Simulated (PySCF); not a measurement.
A species of formula [C4H6O]+ (doublet) has this rotational fingerprint, computed with PBE0-D3(BJ)/def2-SVP geometry optimisation, gas phase in PySCF 2.14.0:

| Item | Value |
| --- | --- |
| Rotational constants | A = 23048, B = 2296, C = 2162 MHz |
| Dipole components (about the centre of mass) | \|μa\| = 0.99 D, \|μb\| = 0.50 D, \|μc\| = 1.63 D |
| Inertial defect | -8.26 u·Å² |
| κ | -0.99 |

Problem. Which structure is it? (One computed conformer of each.)
A. `[O+]=C1CCC1` [radical]
B. `[CH+:1]=[C:2][CH2:3][CH2:4][OH:5]` (charge +1 and doublet state) with C2–C3–C4–O5 -176°, C3–C4–O5–H -91°

Solution. B. It is [CH+]=[C]CCO, a near-prolate asymmetric top. The candidates at the same level (rigid rotor, commonest isotopes):

```json
{"SMILES": "[O+]=C1CCC1", "A (MHz)": "11517", "B (MHz)": "4608", "C (MHz)": "3521", "μa (D)": "1.93", "μb (D)": "0.00", "μc (D)": "0.00", "Δ (u·Å²)": "-10.00", "point group": "C2v", "rotor": "asymmetric top"}
{"SMILES": "[CH+]=[C]CCO", "A (MHz)": "23048", "B (MHz)": "2296", "C (MHz)": "2162", "μa (D)": "0.99", "μb (D)": "0.50", "μc (D)": "1.63", "Δ (u·Å²)": "-8.26", "point group": "–", "rotor": "near-prolate asymmetric top"}
```

`[O+]=C1CCC1` has B 101 % too high. No structure here is proved a minimum.

Time and hardware: of two timed runs behind this (PBE0-D3(BJ)/def2-SVP geometry optimisation; inputs of 11 atoms), the shorter took 33 s of wall time and the longer 2.2 min, on one thread (processor not recorded).
